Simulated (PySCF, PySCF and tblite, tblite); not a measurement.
# C₃H₇F: conformers and averaged spectra, part 3 of 4

PySCF and tblite. Atoms count from 0. The steps go on from the part before.

### Step 18. Single-point energy, conformer 2: PBE0/def2-TZVP in chloroform

What the job is given:

```
{"job": {"xc": "PBE0", "basis": "def2-TZVP", "solvent": "chloroform", "kind": "sp"}, "charge": 0, "multiplicity": 1}
C     -1.275681     0.101193    -0.257856
C      0.061538    -0.592645    -0.058196
C      1.169743     0.375476     0.284090
F      2.352570    -0.294827     0.473574
H     -2.065553    -0.621601    -0.507793
H     -1.593398     0.636298     0.651409
H     -1.231165     0.837686    -1.076310
H      0.350904    -1.144559    -0.967732
H     -0.006957    -1.339464     0.750104
H      1.311517     1.113028    -0.526364
H      0.931909     0.932086     1.209111
```

The program printed:

```text
coarse grid: 8688 points
cycle   1  E = -218.1805184088  dE =  1.703e-01  |g| = 4.842e-01  |ddm| = 2.147e+00
cycle   2  E = -218.1577684691  dE =  2.275e-02  |g| = 6.394e-01  |ddm| = 9.239e-01
cycle   3  E = -218.2227242412  dE = -6.496e-02  |g| = 5.277e-02  |ddm| = 5.692e-01
cycle   4  E = -218.2230869004  dE = -3.627e-04  |g| = 2.796e-02  |ddm| = 4.361e-02
cycle   5  E = -218.2232549079  dE = -1.680e-04  |g| = 3.102e-03  |ddm| = 1.895e-02
cycle   6  E = -218.2232567612  dE = -1.853e-06  |g| = 8.046e-04  |ddm| = 2.089e-03
final grid: 82832 points
cycle   7  E = -218.2198542740  dE = -5.456e-05  |g| = 6.745e-03  |ddm| = 3.994e-02
cycle   8  E = -218.2198495969  dE =  4.677e-06  |g| = 8.321e-03  |ddm| = 9.174e-03
cycle   9  E = -218.2198647026  dE = -1.511e-05  |g| = 8.999e-04  |ddm| = 5.006e-03
cycle  10  E = -218.2198648092  dE = -1.066e-07  |g| = 2.716e-04  |ddm| = 9.537e-04
cycle  11  E = -218.2198648208  dE = -1.153e-08  |g| = 3.604e-05  |ddm| = 2.142e-04
cycle  12  E = -218.2198648210  dE = -2.453e-10  |g| = 1.519e-05  |ddm| = 3.439e-05
converged SCF energy = -218.2198648210
```

Wall time 4 s (1 thread of Arm Neoverse V2, shared host); peak memory 0.71 GiB.

This run: HOMO -9.06 eV, LUMO 1.41 eV; dipole 2.12 D.

### Step 19. The ensemble: properties at PBE0/pcSseg-1 in chloroform

What the job is given:

```
{"job": {"study": "conf", "smiles": "CCCF", "search": {"seed": 4433, "n_embed": 90, "ff_keep": 14, "window": 4.0, "nmax": 5, "temps": [200, 250, 298.15, 350, 400], "t_ref": 298.15, "order": 0.0005, "geom": true}, "level": {"nmr": {"xc": "PBE0", "basis": "pcSseg-1", "solvent": "chloroform"}, "sp": {"xc": "PBE0", "basis": "def2-TZVP", "solvent": "chloroform"}}, "kind": "conf"}, "charge": 0, "multiplicity": 1}
C      1.194903    -0.476029     0.088483
C      0.136529     0.599574    -0.093412
C     -1.272677     0.055237    -0.084709
F     -1.537496    -0.574827     1.109819
H      1.162535    -1.212121    -0.731116
H      2.206814    -0.045690     0.112850
H      1.032975    -1.019519     1.030817
H      0.285073     1.136384    -1.046256
H      0.222871     1.356470     0.704657
H     -2.011325     0.864318    -0.219958
H     -1.414777    -0.681126    -0.897140
```

The program printed:

```text
conformer  sym    E(xTB)   E(DFT)   G(298.15 K)  weight  dipole/D
    1     C1      0.279    0.000    0.000   0.6888    2.067
    2     Cs      0.000    0.106    0.471   0.3112    2.122

mean shielding (ppm) by class
class atoms           200 K      250 K   298.15 K      350 K      400 K
  0 C  0            173.861    173.892    173.911    173.927    173.937
  1 C  1            157.782    157.787     157.79    157.793    157.794
  2 C  2             98.411       98.4     98.393     98.388     98.384
  3 F  3            425.587    425.467    425.387    425.326    425.284
  4 H  4,5,6         30.245     30.247     30.249      30.25     30.251
  5 H  7,8           29.694     29.693     29.692     29.692     29.691
  6 H  9,10          26.769     26.771     26.772     26.772     26.773
```

Wall time 17 s (1 thread of Arm Neoverse V2, shared host). This counts the runs that the step sums up.

Against the first level, at 298 K (shifts, ppm; largest changes first):

| atoms | PBE0/pcSseg-1 | PBE0/pcSseg-1 in chloroform | change |
| --- | --- | --- | --- |
| F3 | -241.9 | -245.8 | -3.8 |
| C2 | 85.3 | 86.8 | +1.5 |
| C1 | 27.0 | 27.4 | +0.4 |
| H9, H10 | 4.35 | 4.48 | +0.13 |
| C0 | 11.1 | 11.3 | +0.1 |
| H7, H8 | 1.50 | 1.55 | +0.06 |
| H4, H5, H6 | 1.01 | 1.00 | -0.01 |

Weights: from PBE0/def2-TZVP energies 1: 72 %, 2: 28 %; from PBE0/def2-TZVP in chloroform energies 1: 69 %, 2: 31 % (with a dispersion term where the level has one and the same thermal terms, so they don't follow from the SCF energies alone). Times: 17 s and 17 s.

### Step 20. Shieldings, conformer 1: PBE0/pcSseg-1 in acetone

What the job is given:

```
{"job": {"xc": "PBE0", "basis": "pcSseg-1", "solvent": "acetone", "kind": "nmr", "pop": false}, "charge": 0, "multiplicity": 1}
C      1.194903    -0.476029     0.088483
C      0.136529     0.599574    -0.093412
C     -1.272677     0.055237    -0.084709
F     -1.537496    -0.574827     1.109819
H      1.162535    -1.212121    -0.731116
H      2.206814    -0.045690     0.112850
H      1.032975    -1.019519     1.030817
H      0.285073     1.136384    -1.046256
H      0.222871     1.356470     0.704657
H     -2.011325     0.864318    -0.219958
H     -1.414777    -0.681126    -0.897140
```

The program printed:

```text
coarse grid: 8688 points
cycle   1  E = -218.0391932464  dE =  1.718e-01  |g| = 4.705e-01  |ddm| = 2.594e+00
cycle   2  E = -218.0214805368  dE =  1.771e-02  |g| = 5.984e-01  |ddm| = 6.434e-01
cycle   3  E = -218.0796338172  dE = -5.815e-02  |g| = 4.275e-02  |ddm| = 3.612e-01
cycle   4  E = -218.0798887168  dE = -2.549e-04  |g| = 2.182e-02  |ddm| = 3.761e-02
cycle   5  E = -218.0799915734  dE = -1.029e-04  |g| = 2.984e-03  |ddm| = 1.639e-02
cycle   6  E = -218.0799934316  dE = -1.858e-06  |g| = 5.672e-04  |ddm| = 2.153e-03
final grid: 82832 points
cycle   7  E = -218.1105609162  dE = -2.560e-05  |g| = 7.241e-03  |ddm| = 1.654e-02
cycle   8  E = -218.1105553037  dE =  5.612e-06  |g| = 9.157e-03  |ddm| = 1.121e-02
cycle   9  E = -218.1105733736  dE = -1.807e-05  |g| = 7.455e-04  |ddm| = 5.841e-03
cycle  10  E = -218.1105734585  dE = -8.483e-08  |g| = 1.706e-04  |ddm| = 5.533e-04
cycle  11  E = -218.1105734628  dE = -4.345e-09  |g| = 2.904e-05  |ddm| = 1.035e-04
cycle  12  E = -218.1105734630  dE = -1.663e-10  |g| = 1.085e-05  |ddm| = 2.569e-05
converged SCF energy = -218.1105734630

GIAO shielding tensors (ppm)
atom      isotropic    diamagn.    paramagn.     s11        s22        s33       span
  0 C      173.197     247.526     -74.329    158.582    174.892    186.118     27.536
  1 C      157.793     247.868     -90.075    147.495    158.160    167.723     20.229
  2 C       98.448     242.329    -143.881     62.672     82.038    150.634     87.962
  3 F      430.958     474.408     -43.451    384.286    444.099    464.488     80.202
  4 H       30.428      29.620       0.808     26.649     27.856     36.780     10.131
  5 H       30.142      28.814       1.329     25.725     27.649     37.053     11.328
  6 H       29.992      29.780       0.212     25.444     29.210     35.323      9.879
  7 H       29.931      30.055      -0.124     25.478     28.179     36.134     10.656
  8 H       29.467      30.069      -0.603     25.263     28.088     35.048      9.785
  9 H       26.496      27.973      -1.477     22.170     26.622     30.695      8.525
 10 H       26.860      28.756      -1.897     22.629     26.816     31.135      8.507
```

Run time: 4.3 s. Hardware: 1 thread of Arm Neoverse V2, shared host; peak memory 0.51 GiB.

This run: HOMO -9.09 eV, LUMO 1.79 eV; dipole 2.21 D.

### Step 21. Single-point energy, conformer 1: PBE0/def2-TZVP in acetone

Changed since step 20:

```diff
@@ -1,2 +1,2 @@
-{"job": {"xc": "PBE0", "basis": "pcSseg-1", "solvent": "acetone", "kind": "nmr", "pop": false}, "charge": 0, "multiplicity": 1}
+{"job": {"xc": "PBE0", "basis": "def2-TZVP", "solvent": "acetone", "kind": "sp"}, "charge": 0, "multiplicity": 1}
 C      1.194903    -0.476029     0.088483
```

The program printed:

```text
coarse grid: 8688 points
cycle   1  E = -218.1798643735  dE =  1.672e-01  |g| = 4.906e-01  |ddm| = 2.131e+00
cycle   2  E = -218.1541908320  dE =  2.567e-02  |g| = 6.552e-01  |ddm| = 7.560e-01
cycle   3  E = -218.2234779034  dE = -6.929e-02  |g| = 5.284e-02  |ddm| = 4.552e-01
cycle   4  E = -218.2238489212  dE = -3.710e-04  |g| = 2.716e-02  |ddm| = 4.313e-02
cycle   5  E = -218.2240038546  dE = -1.549e-04  |g| = 3.572e-03  |ddm| = 1.807e-02
cycle   6  E = -218.2240064714  dE = -2.617e-06  |g| = 4.824e-04  |ddm| = 2.647e-03
final grid: 82832 points
cycle   7  E = -218.2209087892  dE = -5.671e-05  |g| = 6.948e-03  |ddm| = 3.672e-02
cycle   8  E = -218.2209043762  dE =  4.413e-06  |g| = 8.406e-03  |ddm| = 9.546e-03
cycle   9  E = -218.2209199715  dE = -1.560e-05  |g| = 8.496e-04  |ddm| = 5.073e-03
cycle  10  E = -218.2209200610  dE = -8.948e-08  |g| = 2.911e-04  |ddm| = 7.170e-04
cycle  11  E = -218.2209200741  dE = -1.310e-08  |g| = 3.770e-05  |ddm| = 2.054e-04
cycle  12  E = -218.2209200744  dE = -2.700e-10  |g| = 1.354e-05  |ddm| = 3.380e-05
converged SCF energy = -218.2209200744
```

Wall time 4.2 s (1 thread of Arm Neoverse V2, shared host); peak memory 0.72 GiB.

In short: HOMO -9.09 eV, LUMO 1.54 eV; dipole 2.19 D.

### Step 22. Shieldings, conformer 2: PBE0/pcSseg-1 in acetone

What the job is given:

```
{"job": {"xc": "PBE0", "basis": "pcSseg-1", "solvent": "acetone", "kind": "nmr", "pop": false}, "charge": 0, "multiplicity": 1}
C     -1.275681     0.101193    -0.257856
C      0.061538    -0.592645    -0.058196
C      1.169743     0.375476     0.284090
F      2.352570    -0.294827     0.473574
H     -2.065553    -0.621601    -0.507793
H     -1.593398     0.636298     0.651409
H     -1.231165     0.837686    -1.076310
H      0.350904    -1.144559    -0.967732
H     -0.006957    -1.339464     0.750104
H      1.311517     1.113028    -0.526364
H      0.931909     0.932086     1.209111
```

The program printed:

```text
coarse grid: 8688 points
cycle   1  E = -218.0400822806  dE =  1.740e-01  |g| = 4.637e-01  |ddm| = 2.597e+00
cycle   2  E = -218.0251714870  dE =  1.491e-02  |g| = 5.794e-01  |ddm| = 6.413e-01
cycle   3  E = -218.0788696786  dE = -5.370e-02  |g| = 4.161e-02  |ddm| = 3.559e-01
cycle   4  E = -218.0791079220  dE = -2.382e-04  |g| = 2.200e-02  |ddm| = 3.737e-02
cycle   5  E = -218.0792141815  dE = -1.063e-04  |g| = 2.577e-03  |ddm| = 1.657e-02
cycle   6  E = -218.0792154926  dE = -1.311e-06  |g| = 8.311e-04  |ddm| = 1.960e-03
final grid: 82832 points
cycle   7  E = -218.1099058185  dE = -2.499e-05  |g| = 7.055e-03  |ddm| = 1.687e-02
cycle   8  E = -218.1099001974  dE =  5.621e-06  |g| = 9.009e-03  |ddm| = 1.106e-02
cycle   9  E = -218.1099175743  dE = -1.738e-05  |g| = 7.624e-04  |ddm| = 5.831e-03
cycle  10  E = -218.1099176639  dE = -8.953e-08  |g| = 1.545e-04  |ddm| = 5.735e-04
cycle  11  E = -218.1099176674  dE = -3.521e-09  |g| = 2.975e-05  |ddm| = 9.632e-05
cycle  12  E = -218.1099176676  dE = -1.792e-10  |g| = 1.083e-05  |ddm| = 2.554e-05
converged SCF energy = -218.1099176676

GIAO shielding tensors (ppm)
atom      isotropic    diamagn.    paramagn.     s11        s22        s33       span
  0 C      176.086     247.823     -71.737    169.640    170.860    187.758     18.118
  1 C      158.147     247.526     -89.379    141.959    162.612    169.869     27.910
  2 C       97.519     244.204    -146.685     55.831     78.256    158.470    102.639
  3 F      419.465     471.698     -52.233    388.531    406.869    462.995     74.465
  4 H       30.079      28.698       1.381     25.837     27.428     36.973     11.136
  5 H       30.524      29.666       0.858     26.288     28.396     36.889     10.602
  6 H       30.527      29.659       0.868     26.290     28.398     36.894     10.605
  7 H       29.600      30.129      -0.528     25.633     28.587     34.581      8.948
  8 H       29.615      30.143      -0.528     25.638     28.623     34.585      8.947
  9 H       26.805      29.076      -2.271     22.689     28.012     29.714      7.025
 10 H       26.816      29.090      -2.274     22.663     28.051     29.733      7.070
```

It took 4.3 s on 1 thread of Arm Neoverse V2, shared host; peak memory 0.51 GiB.

Key values: HOMO -9.03 eV, LUMO 1.74 eV; dipole 2.25 D.

### Step 23. Single-point energy, conformer 2: PBE0/def2-TZVP in acetone

Changed since step 22:

```diff
@@ -1,2 +1,2 @@
-{"job": {"xc": "PBE0", "basis": "pcSseg-1", "solvent": "acetone", "kind": "nmr", "pop": false}, "charge": 0, "multiplicity": 1}
+{"job": {"xc": "PBE0", "basis": "def2-TZVP", "solvent": "acetone", "kind": "sp"}, "charge": 0, "multiplicity": 1}
 C     -1.275681     0.101193    -0.257856
```

The program printed:

```text
coarse grid: 8688 points
cycle   1  E = -218.1819531144  dE =  1.690e-01  |g| = 4.826e-01  |ddm| = 2.147e+00
cycle   2  E = -218.1600171047  dE =  2.194e-02  |g| = 6.333e-01  |ddm| = 8.952e-01
cycle   3  E = -218.2236838129  dE = -6.367e-02  |g| = 5.181e-02  |ddm| = 5.504e-01
cycle   4  E = -218.2240329927  dE = -3.492e-04  |g| = 2.749e-02  |ddm| = 4.298e-02
cycle   5  E = -218.2241947982  dE = -1.618e-04  |g| = 2.990e-03  |ddm| = 1.834e-02
cycle   6  E = -218.2241965140  dE = -1.716e-06  |g| = 7.763e-04  |ddm| = 2.018e-03
final grid: 82832 points
cycle   7  E = -218.2207918953  dE = -5.461e-05  |g| = 6.736e-03  |ddm| = 3.990e-02
cycle   8  E = -218.2207874396  dE =  4.456e-06  |g| = 8.259e-03  |ddm| = 9.087e-03
cycle   9  E = -218.2208023015  dE = -1.486e-05  |g| = 8.889e-04  |ddm| = 4.939e-03
cycle  10  E = -218.2208024048  dE = -1.033e-07  |g| = 2.674e-04  |ddm| = 9.284e-04
cycle  11  E = -218.2208024159  dE = -1.117e-08  |g| = 3.511e-05  |ddm| = 2.108e-04
cycle  12  E = -218.2208024162  dE = -2.293e-10  |g| = 1.513e-05  |ddm| = 3.466e-05
converged SCF energy = -218.2208024162
```

Run time: 4 s. Hardware: 1 thread of Arm Neoverse V2, shared host; peak memory 0.72 GiB.

This run: HOMO -9.03 eV, LUMO 1.48 eV; dipole 2.21 D.

### Step 24. Boltzmann average: properties at PBE0/pcSseg-1 in acetone

What the job is given:

```
{"job": {"study": "conf", "smiles": "CCCF", "search": {"seed": 4433, "n_embed": 90, "ff_keep": 14, "window": 4.0, "nmax": 5, "temps": [200, 250, 298.15, 350, 400], "t_ref": 298.15, "order": 0.0005, "geom": true}, "level": {"nmr": {"xc": "PBE0", "basis": "pcSseg-1", "solvent": "acetone"}, "sp": {"xc": "PBE0", "basis": "def2-TZVP", "solvent": "acetone"}}, "kind": "conf"}, "charge": 0, "multiplicity": 1}
C      1.194903    -0.476029     0.088483
C      0.136529     0.599574    -0.093412
C     -1.272677     0.055237    -0.084709
F     -1.537496    -0.574827     1.109819
H      1.162535    -1.212121    -0.731116
H      2.206814    -0.045690     0.112850
H      1.032975    -1.019519     1.030817
H      0.285073     1.136384    -1.046256
H      0.222871     1.356470     0.704657
H     -2.011325     0.864318    -0.219958
H     -1.414777    -0.681126    -0.897140
```

The program printed:

```text
conformer  sym    E(xTB)   E(DFT)   G(298.15 K)  weight  dipole/D
    1     C1      0.279    0.000    0.000   0.6853    2.188
    2     Cs      0.000    0.097    0.461   0.3147    2.213

mean shielding (ppm) by class
class atoms           200 K      250 K   298.15 K      350 K      400 K
  0 C  0             174.06    174.088    174.106     174.12     174.13
  1 C  1            157.898    157.902    157.904    157.906    157.907
  2 C  2              98.17     98.161     98.155     98.151     98.148
  3 F  3            427.526    427.415    427.341    427.285    427.246
  4 H  4,5,6         30.244     30.246     30.247     30.248     30.249
  5 H  7,8           29.671     29.671      29.67      29.67     29.669
  6 H  9,10          26.717     26.719      26.72      26.72     26.721
```

Wall time 17 s (1 thread of Arm Neoverse V2, shared host). This counts the runs that the step sums up.

Against the first level, at 298 K (shifts, ppm; largest changes first):

| atoms | PBE0/pcSseg-1 | PBE0/pcSseg-1 in acetone | change |
| --- | --- | --- | --- |
| F3 | -241.9 | -246.9 | -5.0 |
| C2 | 85.3 | 87.3 | +2.0 |
| C1 | 27.0 | 27.5 | +0.5 |
| C0 | 11.1 | 11.3 | +0.2 |
| H9, H10 | 4.35 | 4.52 | +0.17 |
| H7, H8 | 1.50 | 1.57 | +0.08 |
| H4, H5, H6 | 1.01 | 0.99 | -0.02 |

Weights: from PBE0/def2-TZVP energies 1: 72 %, 2: 28 %; from PBE0/def2-TZVP in acetone energies 1: 69 %, 2: 31 % (with a dispersion term where the level has one and the same thermal terms, so they don't follow from the SCF energies alone). Times: 17 s and 17 s.

### Step 25. Shieldings, conformer 1: PBE0/pcSseg-1 in water

What the job is given:

```
{"job": {"xc": "PBE0", "basis": "pcSseg-1", "solvent": "water", "kind": "nmr", "pop": false}, "charge": 0, "multiplicity": 1}
C      1.194903    -0.476029     0.088483
C      0.136529     0.599574    -0.093412
C     -1.272677     0.055237    -0.084709
F     -1.537496    -0.574827     1.109819
H      1.162535    -1.212121    -0.731116
H      2.206814    -0.045690     0.112850
H      1.032975    -1.019519     1.030817
H      0.285073     1.136384    -1.046256
H      0.222871     1.356470     0.704657
H     -2.011325     0.864318    -0.219958
H     -1.414777    -0.681126    -0.897140
```

The program printed:

```text
coarse grid: 8688 points
cycle   1  E = -218.0395650512  dE =  1.714e-01  |g| = 4.700e-01  |ddm| = 2.594e+00
cycle   2  E = -218.0221034004  dE =  1.746e-02  |g| = 5.965e-01  |ddm| = 6.390e-01
cycle   3  E = -218.0798621990  dE = -5.776e-02  |g| = 4.259e-02  |ddm| = 3.586e-01
cycle   4  E = -218.0801154871  dE = -2.533e-04  |g| = 2.169e-02  |ddm| = 3.741e-02
cycle   5  E = -218.0802170876  dE = -1.016e-04  |g| = 2.970e-03  |ddm| = 1.626e-02
cycle   6  E = -218.0802189301  dE = -1.842e-06  |g| = 5.646e-04  |ddm| = 2.135e-03
final grid: 82832 points
cycle   7  E = -218.1107862272  dE = -2.561e-05  |g| = 7.239e-03  |ddm| = 1.653e-02
cycle   8  E = -218.1107806741  dE =  5.553e-06  |g| = 9.142e-03  |ddm| = 1.119e-02
cycle   9  E = -218.1107986751  dE = -1.800e-05  |g| = 7.445e-04  |ddm| = 5.821e-03
cycle  10  E = -218.1107987597  dE = -8.461e-08  |g| = 1.696e-04  |ddm| = 5.505e-04
cycle  11  E = -218.1107987640  dE = -4.289e-09  |g| = 2.897e-05  |ddm| = 1.029e-04
cycle  12  E = -218.1107987642  dE = -1.659e-10  |g| = 1.083e-05  |ddm| = 2.560e-05
converged SCF energy = -218.1107987642

GIAO shielding tensors (ppm)
atom      isotropic    diamagn.    paramagn.     s11        s22        s33       span
  0 C      173.240     247.559     -74.319    158.639    174.914    186.167     27.527
  1 C      157.828     247.856     -90.028    147.533    158.195    167.756     20.223
  2 C       98.381     242.369    -143.989     62.524     81.914    150.704     88.180
  3 F      431.457     474.469     -43.012    384.753    444.569    465.048     80.296
  4 H       30.419      29.618       0.802     26.639     27.844     36.775     10.136
  5 H       30.138      28.814       1.324     25.720     27.642     37.051     11.331
  6 H       30.011      29.805       0.206     25.464     29.231     35.337      9.873
  7 H       29.912      30.033      -0.120     25.456     28.153     36.128     10.672
  8 H       29.469      30.071      -0.602     25.261     28.092     35.053      9.791
  9 H       26.483      27.964      -1.481     22.156     26.609     30.684      8.528
 10 H       26.846      28.747      -1.901     22.613     26.801     31.125      8.512
```

Wall time 4.3 s (1 thread of Arm Neoverse V2, shared host); peak memory 0.52 GiB.

In short: HOMO -9.08 eV, LUMO 1.80 eV; dipole 2.24 D.

(Continued in part 4 of 4.)
